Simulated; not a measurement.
The same path of AlClH$_{2}$ (4 atoms, charge 0, multiplicity 1) was run twice with different band settings. Lost on the way: Al1–H2, Al1–Cl3. Made: H2–Cl3.

These are results of RKS PBE-D4/6-31G*, not measurements.

Relaxed end points:

```xyz
4
Properties=species:S:1:pos:R:3
Al 0.329 0.000 0.340
H 0.138 0.000 1.921
Cl 2.319 0.000 -0.395
H -0.840 0.000 -0.742
```

```xyz
4
Properties=species:S:1:pos:R:3
Al -0.587 0.000 -0.118
H 1.710 0.000 0.755
Cl 2.965 0.000 1.218
H -2.141 0.000 -0.730
```

Common settings: spring 5.0 eV/Å²; optimiser quadratic models (default); start path through a guess of the saddle point; force threshold 0.05 eV/Å; iteration limit 60; end points relaxed.

| run | movable images | climbing image |
| --- | --- | --- |
| 1 | 9 | yes |
| 2 | 4 | no |

Question: What does each run give, and how far can it be trusted?

Answer: Run 1: converged after 12 iterations, highest image 2.810 eV above the first end. A vibrational analysis at the climbing image gives one clearly imaginary mode, 361i cm⁻¹: a first-order saddle point.
Run 2: converged after 11 iterations, highest image 2.771 eV above the first end. Neighbouring images differ by up to 1.9 eV, so the band resolves the path poorly. No image climbed, so the highest image needn't sit at the top of the path.
The orbitals stay closed-shell, which can raise the energy where a bond breaks towards radicals; this wasn't checked here.

Wall times: PBE-D4/6-31G* vibrational analysis, 14 s; PBE-D4/6-31G* relaxation (2 runs, 4 atoms), 8.1 to 20 s each; PBE-D4/6-31G* path search (2 runs, 4 atoms), 56 s to 2.2 min each. They ran on one thread of Arm Neoverse N1. The times give a sense of scale, and aren't a controlled comparison. The hosts were shared, so the times are rough. The program was a development build.
